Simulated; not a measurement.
Below is the output of a Python script on the program's Python interface that makes harmonic frequencies at the relaxed geometry of C2H3NO, SMILES NC=C=O. Write a script that gives it. Settings (for the species named): B3LYP, def2-SVP basis, multiplicity 1, D4 dispersion.

```xyz
7

N    -0.5055    0.7728   -0.4281
C     0.3579    0.0920    0.2864
C     0.5720   -1.1639    0.0595
O     0.8830   -2.2971   -0.1191
H    -1.2608    0.2411   -0.9203
H    -0.9504    1.6265    0.0590
H     0.9649    0.6606    1.0169
```

Running `python c2h3no_freq.py` prints:
```text
step   1  E = -5653.575311 eV  largest force component 5.5321 eV/A
step   2  E = -5654.047543 eV  largest force component 1.9224 eV/A
step   3  E = -5654.141445 eV  largest force component 0.4760 eV/A
step   4  E = -5654.182425 eV  largest force component 0.2876 eV/A
step   5  E = -5654.211761 eV  largest force component 0.2158 eV/A
step   6  E = -5654.219184 eV  largest force component 0.5607 eV/A
step   7  E = -5654.230218 eV  largest force component 0.4382 eV/A
step   8  E = -5654.250295 eV  largest force component 0.1263 eV/A
step   9  E = -5654.252315 eV  largest force component 0.0880 eV/A
step  10  E = -5654.252512 eV  largest force component 0.0784 eV/A
step  11  E = -5654.252690 eV  largest force component 0.0288 eV/A
step  12  E = -5654.252699 eV  largest force component 0.0032 eV/A
step  13  E = -5654.252700 eV  largest force component 0.0010 eV/A
final positions (A) and the move of each atom
N    -0.61972    0.92530   -0.26380    0.2516
C     0.51500    0.19273    0.21151    0.2011
C     0.53688   -1.13489    0.20546    0.1529
O     0.51671   -2.30170    0.18323    0.4750
H    -0.81780    0.77437   -1.25111    0.7682
H    -1.46749    0.75809    0.27487    1.0335
H     1.39752    0.71809    0.59415    0.6076
mode  1     140.9 1/cm    17.47 meV
mode  2     196.6 1/cm    24.38 meV
mode  3     562.1 1/cm    69.69 meV
mode  4     598.0 1/cm    74.14 meV
mode  5     672.2 1/cm    83.35 meV
mode  6     703.5 1/cm    87.22 meV
mode  7    1059.6 1/cm   131.37 meV
mode  8    1179.7 1/cm   146.27 meV
mode  9    1206.0 1/cm   149.53 meV
mode 10    1391.1 1/cm   172.48 meV
mode 11    1618.4 1/cm   200.65 meV
mode 12    2220.6 1/cm   275.32 meV
mode 13    3150.7 1/cm   390.63 meV
mode 14    3504.9 1/cm   434.55 meV
mode 15    3585.2 1/cm   444.51 meV
imaginary modes: 0  zero-point energy: 1.3508 eV
H(298 K) - E = 1.5047 eV
S(298 K, 1 bar) = 285.9 J/(mol K) with symmetry number 1
deuterated (1/cm): 106 185 459 539 555 661 898 908 1024 1179 1356 2212 2328 2533 2647
zero-point energy falls by 0.2603 eV
```

The script that was run (others could print the same):

Script `c2h3no_freq.py`:
```python
import dft as az
from ase import Atoms
from ase.thermochemistry import IdealGasThermo
import numpy as np


def main() -> None:
    atoms = Atoms(["N", "C", "C", "O", "H", "H", "H"], positions=[
        (-0.5055, 0.7728, -0.4281),
        (0.3579, 0.092, 0.2864),
        (0.572, -1.1639, 0.0595),
        (0.883, -2.2971, -0.1191),
        (-1.2608, 0.2411, -0.9203),
        (-0.9504, 1.6265, 0.059),
        (0.9649, 0.6606, 1.0169),
    ])
    c2h3no = az.Crystal.molecule_from_ase(atoms)

    calc = (
        c2h3no.calculation()
        .basis(gaussian="def2-SVP")
        .functional("B3LYP", dispersion="d4")
    )
    symbols = [site.symbol for site in c2h3no.cartesian_sites]
    start = np.array([site.position_ang for site in c2h3no.cartesian_sites], dtype=float)
    def progress(event):
        if event["event"] == "relax_step":
            row = event["data"]
            print(f"step {row['step']:3d}  E = {row['lagrangian_ev']:.6f} eV  largest force component {row['allowed_force_max_ev_ang']:.4f} eV/A")


    rep = calc.relax(force_tolerance=0.003).session().plan().execute(on_event=progress).report
    end = np.array(rep["positions_ang"])

    print("final positions (A) and the move of each atom")
    for symbol, xyz, old in zip(symbols, end, start):
        print(f"{symbol:2s} {xyz[0]:10.5f} {xyz[1]:10.5f} {xyz[2]:10.5f}   {np.linalg.norm(xyz - old):7.4f}")

    minimum = az.Crystal.molecule()
    for symbol, place in zip(symbols, end):
        minimum = minimum.atom(symbol, place.tolist())
    vibrating = (
        minimum.calculation()
        .basis(gaussian="def2-SVP")
        .functional("B3LYP", dispersion="d4")
        .phonons(temperatures=(100, 500, 100))
    )
    vib = vibrating.run().report["vibrations"]
    sums = vib["harmonic_sums"]
    modes = [m["omega_inv_cm"] for m in sums["modes_at_gamma"] if m["rigid_motion"] == "no"]
    for number, w in enumerate(modes, start=1):
        print(f"mode {number:2d} {w:9.1f} 1/cm {w / 8065.544 * 1000:8.2f} meV")
    print("imaginary modes:", sum(w < 0 for w in modes), " zero-point energy:", round(sums["zero_point_energy_ev"], 4), "eV")
    gas = IdealGasThermo(vib_energies=[w / 8065.544 for w in modes if w > 0], geometry="linear" if len(modes) == 3 * len(symbols) - 5 else "nonlinear",
                         atoms=Atoms(symbols, positions=end), symmetrynumber=1, spin=0.0)
    print(f"H(298 K) - E = {gas.get_enthalpy(298.15, verbose=False):.4f} eV")
    print(f"S(298 K, 1 bar) = {96485.33 * gas.get_entropy(298.15, 1e5, verbose=False):.1f} J/(mol K) with symmetry number 1")

    heavier = vibrating.phonons(masses={"H": 2.014102}).run().report["vibrations"]["harmonic_sums"]
    print("deuterated (1/cm):", " ".join(f"{m['omega_inv_cm']:.0f}" for m in heavier["modes_at_gamma"] if m["rigid_motion"] == "no"))
    print("zero-point energy falls by", round(sums["zero_point_energy_ev"] - heavier["zero_point_energy_ev"], 4), "eV")


if __name__ == "__main__":
    main()
```

Notes:
- These settings explore the input space; basis and method may be short of convergence.
- The frequencies are harmonic and unscaled, in a modest basis.
- b3lyp holds the VWN-RPA fit, as in Gaussian; the form of ORCA and Turbomole is b3lyp5.
- The result belongs to the one conformer reached from this start, and soft torsions count as harmonic oscillators.
- The entropy takes a symmetry number of 1; a symmetric molecule's is lower by R ln(sigma).
- Run time: 2.4 min on 1 thread of Arm Neoverse V1, on a shared host, peak memory 0.26 GiB.
